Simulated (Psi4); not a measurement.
**A workflow on CH2N (SMILES C=[N])**

We compute a geometry optimisation (U-r2SCAN/6-311G**), then the harmonic vibrations, then the energy (UMP2/cc-pVTZ) of CH2N. 

The results are computed with Psi4 1.11.

## 1. The molecule

CH2N: 4 atoms, total charge 0, spin state doublet. As SMILES, `C=[N]`. The shape is that of a PBE0-D4/def2-TZVP optimisation. The run starts from this shape.

Bond lengths: C1–N2 1.237 Å, C1–H3 1.099 Å, C1–H4 1.099 Å. Angles: N2–C1–H3 121.4°, N2–C1–H4 121.4°, H3–C1–H4 117.1°.

## 2. A geometry optimisation at U-r2SCAN/6-311G(d,p) (density fitting) (run 1)

File ch2n.in:

```
memory 1600 mb

molecule system {
  0 2
  C
  N 1 1.236752
  H 1 1.098632 2 121.4337
  H 1 1.098624 3 117.1313 2 -179.99991
}

set basis 6-311G**
set reference uks
set geom_maxiter 60

e_tot, wfn = optimize('r2scan', return_wfn=True)
print_variables()
```

On the command line:

```bash
psi4 ch2n.in ch2n.out -n 1
```

ch2n.out:

```text
[...]
  Running in c1 symmetry.
[...]
  Nuclear repulsion =   27.668165484023177
[...]
  Multiplicity = 2
[...]
  Nalpha       = 8
  Nbeta        = 7
[...]
    Number of basis functions: 48
[...]
   @DF-UKS iter   1:   -93.82169733236502   -3.77756e-01   1.04200e-02 DIIS/ADIIS
[...]
   @DF-UKS iter   8:   -93.95072968249718   -3.29692e-12   6.76315e-09 DIIS
[...]
   @S^2 Observed:                7.641820625E-01
[...]
  @DF-UKS Final Energy:   -93.95072968249718
   => Energetics <=
    Nuclear Repulsion Energy =             27.5422796020169613
    One-Electron Energy =                -180.6827552204765084
    Two-Electron Energy =                  72.1328670791219508
    DFT Exchange-Correlation Energy =     -12.9431211431595781
    Empirical Dispersion Energy =           0.0000000000000000
    VV10 Nonlocal Energy =                  0.0000000000000000
    Total Energy =                        -93.9507296824971831
  UHF NO Occupations:
  HONO-2 :    6  A 1.9988906
  HONO-1 :    7  A 1.9955114
[...]
  -Total Gradient:
     Atom            X                  Y                   Z
    ------   -----------------  -----------------  -----------------
       1       -0.000036175249    -0.000000376441    -0.000206872998
       2        0.000011339132     0.000000158073    -0.000202939275
       3        0.000012335467     0.000025043159    -0.000190318964
       4        0.000012337440    -0.000024826266    -0.000190397208
[...]
```

Standard output:

```text
Optimizer: Optimization complete!
```

It took 33 s on 1 thread of Intel Xeon Platinum 8259CL at 2.50GHz (Skylake/Cascade Lake), shared host; peak memory 0.53 GiB.

The path in brief:

| step | energy from the first frame kept (eV) | largest force (eV/Å) |
| --- | --- | --- |
| 0 | 0.0000 | 0.5182 |
| 1 | -0.0020 | 0.0475 |
| 2 | -0.0020 | 0.0108 |

After the run. Bond lengths: C1–N2 1.243 Å, C1–H3 1.101 Å, C1–H4 1.101 Å. Angles: N2–C1–H3 121.7°, N2–C1–H4 121.7°, H3–C1–H4 116.6°.

## 3. Vibrational wavenumbers at U-r2SCAN/6-311G(d,p) (density fitting) (run 2)

File input.inp:

```
memory 1600 mb

molecule m {
  0 2
  C     -0.015283    -0.012367    -0.016235
  N      0.729489     0.590112     0.776071
  H     -0.875919     0.483552    -0.492159
  H      0.152370    -1.068963    -0.278209
}

set basis 6-311G**
set reference uks
set t 400.0
set rotational_symmetry_number 2

result, w = freq('r2scan', return_wfn=True)
print_variables()
```

On the command line:

```bash
psi4 -n 1 input.inp input.out
```

input.out:

```text
[...]
  Running in c1 symmetry.
[...]
  Nuclear repulsion =   27.542281690710613
[...]
  Multiplicity = 2
[...]
  Nalpha       = 8
  Nbeta        = 7
[...]
    Number of basis functions: 48
[...]
   @DF-UKS iter   1:   -93.82396570661355   -3.88872e-01   1.03107e-02 DIIS/ADIIS
[...]
   @DF-UKS iter  13:   -93.95072909733494   -2.98428e-13   2.98612e-09 DIIS
[...]
   @S^2 Observed:                7.641804805E-01
[...]
  @DF-UKS Final Energy:   -93.95072909733494
   => Energetics <=
    Nuclear Repulsion Energy =             27.5434591886767777
    One-Electron Energy =                -180.6849354376643646
    Two-Electron Energy =                  72.1339987002392604
    DFT Exchange-Correlation Energy =     -12.9432515485866055
    Empirical Dispersion Energy =           0.0000000000000000
    VV10 Nonlocal Energy =                  0.0000000000000000
    Total Energy =                        -93.9507290973349427
  UHF NO Occupations:
  HONO-2 :    6  A 1.9988913
  HONO-1 :    7  A 1.9955112
[...]
  -Total Gradient:
     Atom            X                  Y                   Z
    ------   -----------------  -----------------  -----------------
       1       -0.000462692807     0.000262420776    -0.000208775498
       2       -0.000175259914    -0.000017717013    -0.000155360127
       3        0.000276684554    -0.000259542713     0.000099121557
       4       -0.000111250531    -0.000369856533    -0.000238357322
[...]
  ==> Harmonic Vibrational Analysis <==
[...]
  Freq [cm^-1]                 923.5141            979.2948           1372.7535
[...]
  IR activ [km/mol]             6.0271             37.8260             16.4957
[...]
  Freq [cm^-1]                1712.8773           2949.7140           3003.0442
[...]
  IR activ [km/mol]             1.1074              0.3302             15.9296
[...]
```

Wall time 3.5 min (1 thread of Intel Xeon Platinum 8259CL at 2.50GHz (Skylake/Cascade Lake), shared host); peak memory 0.52 GiB.

## 4. The energy at UMP2/cc-pVTZ (density fitting, density fitting for correlation) (run 3)

File ch2n.inp:

```
memory 1600 mb

molecule {
  0 2
  C     -0.02888068    -0.02337024    -0.03067970
  N      1.37853442     1.11515006     1.46656164
  H     -1.65524702     0.91378085    -0.93004572
  H      0.28793757    -2.02004731    -0.52573882
  units bohr
  symmetry c1
}

set {
  basis       cc-pVTZ
  reference   uhf
  freeze_core true
}

E, wfn = energy("mp2", return_wfn=True)
```

On the command line:

```bash
psi4 -i ch2n.inp -o ch2n.out -n 1
```

ch2n.out:

```text
[...]
  Running in c1 symmetry.
[...]
  Nuclear repulsion =   27.542281762565295
[...]
  Multiplicity = 2
[...]
  Nalpha       = 8
  Nbeta        = 7
[...]
    Number of basis functions: 88
[...]
   @DF-UHF iter   1:   -93.38360571240781   -8.39187e-01   3.41146e-03 ADIIS/DIIS
[...]
   @DF-UHF iter  17:   -93.46578072375038   -2.27544e-10   9.61334e-09 DIIS
[...]
   @S^2 Observed:                9.439928234E-01
[...]
  @DF-UHF Final Energy:   -93.46578072375038
   => Energetics <=
    Nuclear Repulsion Energy =             27.5422817625652954
    One-Electron Energy =                -180.4293226665015482
    Two-Electron Energy =                  59.4212601801858682
    Total Energy =                        -93.4657807237503846
  UHF NO Occupations:
  HONO-2 :    6  A 1.9967084
  HONO-1 :    7  A 1.9077429
  HONO-0 :    8  A 1.0000000
  LUNO+0 :    9  A 0.0922571
  LUNO+1 :   10  A 0.0032916
[...]
 Multipole Moments:
 ------------------------------------------------------------------------------------
     Multipole            Electronic (a.u.)      Nuclear  (a.u.)        Total (a.u.)
 ------------------------------------------------------------------------------------
 L = 1.  Multiply by 2.5417464519 to convert [e a0] to [Debye]
 Dipole X            :          0.7285046           -1.3019571           -0.5734525
 Dipole Y            :          0.5893721           -1.0532911           -0.4639189
 Dipole Z            :          0.7753970           -1.3856498           -0.6102528
 Magnitude           :                                                    0.9573281
[...]
```

Wall time 3 s (1 thread of Intel Xeon Platinum 8259CL at 2.50GHz (Skylake/Cascade Lake), shared host); peak memory 0.22 GiB.

## 5. What came out

```
                                                                        quantity             value
                               run 1, U-r2SCAN/6-311G**: total energy at the end      -93.95073 Eh
                                         run 1, U-r2SCAN/6-311G**: dipole moment            2.42 D
                    run 1, U-r2SCAN/6-311G**: HOMO energy (highest over α and β)          -6.52 eV
                     run 1, U-r2SCAN/6-311G**: LUMO energy (lowest over α and β)          -2.99 eV
                                                  run 1, U-r2SCAN/6-311G**: ⟨S²⟩             0.764
                            run 2, U-r2SCAN/6-311G**: lowest harmonic wavenumber          924 cm⁻¹
                           run 2, U-r2SCAN/6-311G**: highest harmonic wavenumber         3003 cm⁻¹
                                     run 2, U-r2SCAN/6-311G**: zero-point energy       65.4 kJ/mol
run 2, U-r2SCAN/6-311G**: ideal-gas entropy at 400 K (symmetry number 2 as used)  56.3 cal/(mol K)
                                               run 3, UMP2/cc-pVTZ: total energy      -93.77460 Eh
 run 3, UMP2/cc-pVTZ: HOMO energy (Hartree–Fock orbitals) (highest over α and β)         -12.30 eV
  run 3, UMP2/cc-pVTZ: LUMO energy (Hartree–Fock orbitals) (lowest over α and β)           3.23 eV
                run 3, UMP2/cc-pVTZ: correlation energy (2 core orbitals frozen)        -308.8 mEh
                          run 3, UMP2/cc-pVTZ: ⟨S²⟩ of the reference determinant             0.944
```

What this shows: The optimisation (run 1, U-r2SCAN/6-311G**) took 3 steps and changed the energy by -0.002 eV. All 6 modes (run 2, U-r2SCAN/6-311G**) are real, so the shape is a minimum at this level. ⟨S²⟩ (run 3, UMP2/cc-pVTZ) is 0.94 where a pure doublet has 0.75: the reference is spin-contaminated.
